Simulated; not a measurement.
# BFO: composite energy at a relaxed geometry from a Python script

Wanted for BFO: a composite energy at a relaxed geometry. SMILES: O=BF.

Computed with the Python package of the program. The levels of theory stand in the script.

### Step 1. Starting point

Bond lengths: O1–B2 1.188 Å, B2–F3 1.282 Å. Angles: O1–B2–F3 179.9°.

No structure file is read: the coordinates are typed or built in the script.

### Step 2. Script

bfo.py

```python
# -*- coding: utf-8 -*-
"""Relax BFO cheaply, then refine its energy."""

from dataclasses import dataclass
import itertools

import dft as az
from ase.data import atomic_numbers, covalent_radii
import numpy as np


@dataclass(frozen=True)
class Settings:
    basis: str = "def2-SVP"
    functional: str = "pbe0"


settings = Settings()

geometry_ang = [
    ("O", (0.97333, -0.55912, 0.47519)),
    ("B", (0.02479, -0.01497, 0.01202)),
    ("F", (-0.99812, 0.5741, -0.48721)),
]
system = az.Crystal.molecule()
for symbol, xyz in geometry_ang:
    system = system.atom(symbol, xyz)

calc = (
    system.calculation()
    .basis(gaussian=settings.basis)
    .functional(settings.functional)
)
symbols = [site.symbol for site in system.cartesian_sites]
start = np.array([site.position_ang for site in system.cartesian_sites], dtype=float)
data = calc.relax(force_tolerance=0.01, max_steps=100).run(threads=1, backend="cpu").report
end = np.array(data["positions_ang"])
# pairs closer than 1.2 times the sum of covalent radii, before or after
radius = [covalent_radii[atomic_numbers[s]] for s in symbols]
span = lambda where, i, j: np.linalg.norm(where[i] - where[j])
bonded = [(i, j) for i, j in itertools.combinations(range(len(symbols)), 2) if min(span(start, i, j), span(end, i, j)) < 1.2 * (radius[i] + radius[j])]
print("pair        before    after (A)")
for i, j in bonded:
    print(f"{symbols[i]}{i}-{symbols[j]}{j}".ljust(10), f"{span(start, i, j):8.4f} {span(end, i, j):8.4f}")
for first, second in list(itertools.combinations(bonded, 2)):
    shared = set(first) & set(second)
    if shared and symbols[(j := shared.pop())] != "H":
        i, k = sorted((set(first) | set(second)) - {j})
        u, v = end[i] - end[j], end[k] - end[j]
        angle = np.degrees(np.arccos(np.clip(u @ v / np.linalg.norm(u) / np.linalg.norm(v), -1, 1)))
        print(f"final angle {symbols[i]}{i}-{symbols[j]}{j}-{symbols[k]}{k}: {angle:.2f} deg")

minimum = az.Crystal.molecule()
for symbol, place in zip(symbols, end):
    minimum = minimum.atom(symbol, place.tolist())
at_minimum = minimum.calculation()
# MP2 extrapolated to the basis limit, plus the small-basis difference CCSD(T) - MP2
level = lambda method, basis: at_minimum.basis(gaussian=basis).correlation(method).run(threads=1, backend="cpu").report
small, large, cluster = level("mp2", "cc-pVDZ"), level("mp2", "cc-pVTZ"), level("ccsd_t", "cc-pVDZ")
corr = lambda each: (each["free_energy_ev"] - each["reference_energy_ev"]) / 27.211386246
mp2_limit = (27 * corr(large) - 8 * corr(small)) / 19
pieces = {"HF / cc-pVTZ": large["reference_energy_ev"] / 27.211386246, "MP2 correlation, DZ-TZ limit": mp2_limit, "CCSD(T) - MP2 / cc-pVDZ": corr(cluster) - corr(small)}
for name, value in pieces.items():
    print(f"{name:32s} {value:14.6f} Ha")
print(f"{'sum':32s} {sum(pieces.values()):14.6f} Ha")
print("T1 diagnostic", round(cluster["correlation"]["coupled_cluster"]["t1_diagnostic"], 4))
```

### Step 3. The input behind the calls

The engine receives this input (first run):

```yaml
crystal:
  periodic: [false, false, false]
  atoms:
    - { symbol: O, position_ang: [0.97333, -0.55912, 0.47519] }
    - { symbol: B, position_ang: [0.02479, -0.01497, 0.01202] }
    - { symbol: F, position_ang: [-0.99812, 0.5741, -0.48721] }
basis:
  gaussian:
    orbitals: def2-SVP
hamiltonian:
  xc: pbe0
relax:
  f_tol: 0.01
  max_steps: 100
```

### Step 4. Running it

Started as:

```bash
$ python bfo.py
```

Log:

```text
pair        before    after (A)
O0-B1        1.1876   1.2051
B1-F2        1.2816   1.2827
final angle O0-B1-F2: 179.94 deg
HF / cc-pVTZ                        -199.155584 Ha
MP2 correlation, DZ-TZ limit          -0.622610 Ha
CCSD(T) - MP2 / cc-pVDZ               -0.013452 Ha
sum                                 -199.791646 Ha
T1 diagnostic 0.0172
```

Run time: 3.4 s. Hardware: 1 thread of Arm Neoverse V2, shared host; peak memory 0.19 GiB.

### Step 5. How the relaxation of run 0 went

The steps of the relaxation:

```
step  E - E(step 1) (eV)  largest force component (eV/Å)
   1              0.0000                          1.3777
   2             -0.0148                          0.1183
   3             -0.0149                          0.0079
```

Step 1 is the start.

Before: Bond lengths: O1–B2 1.188 Å, B2–F3 1.282 Å. Angles: O1–B2–F3 179.9°.

After: Bond lengths: O1–B2 1.205 Å, B2–F3 1.283 Å. Angles: O1–B2–F3 179.9°.

Run 0 is this relaxation; the runs after it count from 1.

### Step 6. What each run gave

The 3 runs, in the order started:

```tsv
run	basis	method	energy (eV)	iterations in all	CPU time (s)
1	cc-pVDZ	mp2	-5429.4771	13	0.13
2	cc-pVTZ	mp2	-5434.8234	13	0.4
3	cc-pVDZ	ccsd_t	-5429.8431	20	0.33
```

### Step 7. What came out

| quantity | value |
| --- | --- |
| T1 diagnostic | 0.0172 |
| composite energy | -199.791646 Ha |
| runs compared | 3 |

In words: All 3 runs converged, in 13 to 20 cycles. A T1 diagnostic under about 0.02 supports a single-reference treatment, as here. Run 0: After 2 moves the largest shift is 0.012 Å, of atom 1 (O). Caveats:
- The sum leaves out core correlation, relativity, the Hartree-Fock basis error and zero-point energy; a DZ-TZ extrapolation is rough.
- Inner cores stay frozen, so this is valence correlation.
- An extrapolation from small basis sets is rough.
